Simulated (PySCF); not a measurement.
Gas-phase reaction: 3 C₄H₈ (1-butene) ⇌ C₆H₆ + 3 C₂H₆

Computed with PySCF and rigid-rotor harmonic-oscillator thermochemistry at 1 bar. Table values come from the NASA 1993 polynomials. S°(298 K) at PBE0/def2-TZVP differs from the NASA 1993 table for C₄H₈ (1-butene) (-15 J/mol/K); whether the harmonic model or the table's entry is off was not settled. † marks an energy on the PBE0/def2-TZVP geometry and frequencies; other levels use their own. MP2 freezes the core. All species are closed-shell singlets. B3LYP is the form with VWN-RPA correlation. For this reaction the table lies outside the span of B3LYP, M06-2X, MP2, r2SCAN, ωB97M-V, ωB97X-V in their largest bases here; which side is off was not settled. MP2 isn't extrapolated to the basis-set limit; its ΔH°(298 K) is -207.2 kJ in def2-SVP and -202.1 kJ in def2-TZVPP. The harmonic model lacks anharmonicity and excited electronic states, which grow with temperature; levels with a mode under 35 cm⁻¹ are left out. Internal rotation in C₄H₈ (1-butene), C₂H₆ is treated as a harmonic vibration of one conformer, which makes the entropy rough.

ΔH° and ΔS° at 298 K: table -167 kJ, 33 J/K; B3LYP/def2-TZVP† -198 kJ, 73 J/K; HF/def2-TZVP† -186 kJ, 73 J/K; MP2/def2-SVP† -207 kJ, 73 J/K; PBE/def2-SVP -196 kJ, 72 J/K.

**Question.** With the heat capacities included, give log10 K at 500, 600, 800, 1400, 2500 K for each.

**Answer.** 
| T (K) | table | B3LYP/def2-TZVP† | HF/def2-TZVP† | MP2/def2-SVP† | PBE/def2-SVP |
|---|---|---|---|---|---|
| 500 | 19.1 | 24.4 | 23.2 | 25.4 | 24.1 |
| 600 | 16.1 | 20.9 | 19.9 | 21.7 | 20.6 |
| 800 | 12.3 | 16.5 | 15.7 | 17.0 | 16.2 |
| 1400 | 7.4 | 10.5 | 10.1 | 10.9 | 10.3 |
| 2500 | 4.4 | 6.8 | 6.6 | 7.0 | 6.6 |
Ten kJ in ΔG° is worth 1.04 decades in K at 500 K and 0.21 at 2500 K. Holding ΔH° and ΔS° at their 298 K values would give 5.2 (table), 8.0 (B3LYP/def2-TZVP†), 7.7 (HF/def2-TZVP†) at 2500 K.
